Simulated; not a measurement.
Input for the program: R-r2SCAN/cc-pV(T+d)Z on SiH4 (SMILES [SiH4]), a point of a bond scan (R = 1.480 Å). Files ending in .json are basis or fitting sets from the Basis Set Exchange.

Input:
```yaml
crystal:
  periodic: [false, false, false]
  atoms:
    - {symbol: Si, position_ang: [0.00000000, -0.00000000, -0.00000000]}
    - {symbol: H, position_ang: [-0.18364073, -1.14634888, -0.91835620]}
    - {symbol: H, position_ang: [-0.73864197, 1.17247397, -0.52050995]}
    - {symbol: H, position_ang: [1.44017280, 0.32787109, 0.09808491]}
    - {symbol: H, position_ang: [-0.51789009, -0.35399618, 1.34078124]}
basis:
  gaussian:
    orbitals: cc-pV_T+d_Z.json
    pivot_positions_ang: [[0.00000000, -0.00000000, -0.00000000], [-0.18364073, -1.14634888, -0.91835620], [-0.73864197, 1.17247397, -0.52050995], [1.44017280, 0.32787109, 0.09808491], [-0.51789009, -0.35399618, 1.34078124]]
hamiltonian:
  xc: {name: r2SCAN}
scf: {lower_state_search: off}
output: {orbitals: {seedname: ./end}}
```

The log:

```
WARN dft: RAYON_NUM_THREADS=1 ignored (pool sized by the plan → 1); use --threads N
Functional definition: r2SCAN
these checks for a lower state are left out or cut short: stability, starts, cluster_reference, orbital_swaps, neighbouring_geometries, increment
integrals: 0.02 GiB planned
538 factors; their error is unknown
mean field: 0.20 GiB planned
mean field evaluation 1: about -7941.4134 eV, gradient 1.1e1 eV
mean field evaluation 2: about -7941.7940 eV, gradient 5.6e0 eV
mean field evaluation 4: about -7941.8917 eV, gradient 5.3e-2 eV
mean field evaluation 8: about -7941.8856 eV, gradient 1.3e-3 eV
mean field -7941.88563003 eV, -291.8589137003 hartree, gradient 3.4e-6 eV, S^2 0.000000; 0 other end points of the search recorded, 0 dependent functions left out
reference -7941.88563949 eV, -291.8589140480 hartree; 9, 9 occupied and 86, 86 virtual orbitals, 538 factors
Total energy: -7941.88563949 eV, -291.8589140480 hartree
Checks for a lower state left out: stability, starts, cluster_reference, orbital_swaps, neighbouring_geometries, increment
```

The calculation finished and met its thresholds.

Cost: very roughly 1.2 core-seconds.
